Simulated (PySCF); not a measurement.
All of these have the formula C3H3NO. Method used: PySCF, TDDFT CAM-B3LYP/def2-SVPD, vertical, gas phase, core orbitals frozen in the response. Geometries: GFN2-xTB; one conformer of each isolated species. Triplets are in the Tamm–Dancoff approximation.

A. `c1cocn1`
B. `c1cnoc1`
C. `CC(=O)C#N`

Lowest singlet levels (six at most, fewer where fewer were computed) with oscillator strengths:

1. 4.06 eV (f 0.000); 6.17 eV (f 0.000); 7.00 eV (f 0.091); 7.59 eV (f 0.010); 7.91 eV (f 0.014); 8.28 eV (f 0.000); T1 3.47 eV
2. 6.49 eV (f 0.166); 6.52 eV (f 0.003); 7.10 eV (f 0.011); 7.55 eV (f 0.032); 7.95 eV (f 0.024); 7.98 eV (f 0.005); T1 4.25 eV
3. 6.48 eV (f 0.005); 6.66 eV (f 0.122); 7.36 eV (f 0.027); 7.60 eV (f 0.023); 8.35 eV (f 0.004); 8.58 eV (f 0.019); T1 4.33 eV

**Question.** Which spectrum belongs to which structure?

**Answer.** 1 = C, 2 = A, 3 = B.
- A: S1 at 6.49 eV, HOMO→LUMO (96%); Löwdin shares by element: HOMO carbon 76%, nitrogen 10%; LUMO carbon 40% or more, oxygen 22%, nitrogen 14% (atoms not listed hold the other 24%); HOMO -8.71 and LUMO 0.87 eV; point group Cs.
- B: S1 at 6.48 eV, HOMO-1→LUMO (95%); Löwdin shares by element: HOMO carbon 54% or more, nitrogen 26%, oxygen 8%; LUMO carbon 38% or more, nitrogen 22%, oxygen 18% (atoms not listed hold the other 22%); HOMO -9.24 and LUMO 0.56 eV; point group Cs.
- C: S1 at 4.06 eV, HOMO→LUMO (97%); Löwdin shares by element: HOMO oxygen 66%, carbon 29%; LUMO carbon 44% or more, oxygen 29%, nitrogen 18%; HOMO -10.40 and LUMO -1.48 eV; point group Cs, 3 of its 6 listed states under f = 0.0005.
A and B have S1 within 0.02 eV of each other; their strongest listed levels stand at 6.49 eV (f 0.166) and 6.66 eV (f 0.122).

Time and hardware: 3 timed runs behind this (TDDFT CAM-B3LYP/def2-SVPD; inputs of 8 atoms) took 6.8 to 10 s of wall time each, on one thread (processor not recorded).
